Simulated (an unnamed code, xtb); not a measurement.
## C4H4NO−: 5 structures ranked

5 gas-phase structures of C4H4NO−, from a drawn sample of its isomers (lower ones may exist). Each was relaxed with GFN2-xTB:

A. `C/C=C(\[O-])C#N`, a singlet
B. `[CH2-]c1ncco1`, a singlet
C. `C/C(C#N)=C\[O-]`, a singlet
D. `N#CC/C=C\[O-]`, a singlet
E. `Oc1cc[n-]c1`, a singlet

Problem. Make a reasoned guess at their ranking by r2SCAN-D4/def2-SVPD single-point energy.

Solution. Calculated order at r2SCAN-D4/def2-SVPD: C (0.0), A (54.2), D (79.9), E (85.0), B (140.9) kJ/mol.

Energies above the lowest of each column, in kJ/mol; the last columns are at B3LYP/def2-SVPD geometries and were run for some of them only (a dash: not run or not comparable):

```
structure  GFN2-xTB  HF/STO-3G  r2SCAN-D4/def2-SVPD  B3LYP/def2-SVPD  CCSD(T)/def2-SVPD + ΔMP2/def2-TZVPPD
        C       7.3        2.3                  0.0              0.0                                   0.0
        A      70.7       89.5                 54.2             52.2                                  41.3
        D      82.0      129.9                 79.9             71.6                                  63.4
        E       0.0        0.0                 85.0                –                                     –
        B      27.7       73.0                140.9                –                                     –
```

CCSD(T)/def2-SVPD + ΔMP2/def2-TZVPPD puts C lowest of those it was run on; GFN2-xTB picks E, HF/STO-3G picks E. Flexible structures stand in one conformer each, not always the lowest. Frequencies (GFN2-xTB) were run for A, C, D alone. ΔMP2 is the change of the MP2 energy from the smaller to the larger basis.

Over these structures GFN2-xTB departs from r2SCAN-D4/def2-SVPD by 51.7 kJ/mol on average once a common shift is removed. The r2SCAN-D4/def2-SVPD energy: about 1.4 s on a shared host (unnamed code).

Hardware used for the timed runs behind this: 4 threads of Arm Neoverse V2. The machines were shared, and the unnamed code was a development build.
